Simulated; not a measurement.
in.yaml

```yaml
crystal:
  periodic: [false, false, false]
  atoms:
    - {symbol: Hf, position_ang: [0.000000, 0.000000, 0.000000]}
    - {symbol: Ge, position_ang: [0.000000, 0.000000, 8.056000]}
basis:
  gaussian: {orbitals: def2-SVP, fitting: {mean_field: def2-universal-jkfit}}
magnetization: {spin_polarized: false}
correlation: {method: bccd_t, electrons: outside_noble_gas}
```

```sh
$ dft run in.yaml --threads 1 --pin off --events-out ev --progress --plain --max-ram 2393MiB
```

Log:

```
493 factors; integrals over basis functions are off by at most 1.6e-2 eV
mean field evaluation 1: about -57727.6564 eV, gradient 2.6e1 eV
mean field evaluation 2: about -57574.3111 eV, gradient 1.0e2 eV
mean field evaluation 4: about -57716.4270 eV, gradient 4.4e1 eV
mean field evaluation 8: about -57750.3174 eV, gradient 5.3e0 eV
mean field evaluation 16: about -57750.7100 eV, gradient 3.8e-1 eV
mean field evaluation 32: about -57713.9540 eV, gradient 4.8e1 eV
mean field evaluation 64: about -57750.3401 eV, gradient 7.5e0 eV
mean field evaluation 96: about -57750.7107 eV, gradient 3.2e-3 eV
mean field evaluation 128: about -57750.7104 eV, gradient 1.1e-2 eV
mean field evaluation 160: about -57750.7140 eV, gradient 5.5e-3 eV
...
cycle  20  -3.98123621 eV  change    4.9e-7 eV  update   2.2e-5
cycle  21  -3.98123752 eV  change   -1.3e-6 eV  update   2.1e-5
cycle  22  -3.98124052 eV  change   -3.0e-6 eV  update   2.0e-5
cycle  23  -3.98124600 eV  change   -5.5e-6 eV  update   1.9e-5
cycle  24  -3.98125321 eV  change   -7.2e-6 eV  update   1.7e-5
cycle  25  -3.98126054 eV  change   -7.3e-6 eV  update   1.5e-5
cycle  26  -3.98126570 eV  change   -5.2e-6 eV  update   1.2e-5
cycle  27  -3.98127250 eV  change   -6.8e-6 eV  update   9.3e-6
cycle  28  -3.98127785 eV  change   -5.3e-6 eV  update   6.6e-6
cycle  29  -3.98128142 eV  change   -3.6e-6 eV  update   4.4e-6
perturbative correction -0.27032350 eV, -0.0099342055 hartree
WARN: in the space of 9 natural orbitals, full CI finds another state of this spin 1.743 eV below this run's state, or below the method's energy where it doesn't find this run's state
Total energy: -57754.96565354 eV, -2122.4558400459 hartree
```

Ran on 1 thread of Arm Neoverse V1, shared host: 93 s wall, 0.22 GiB peak host memory.
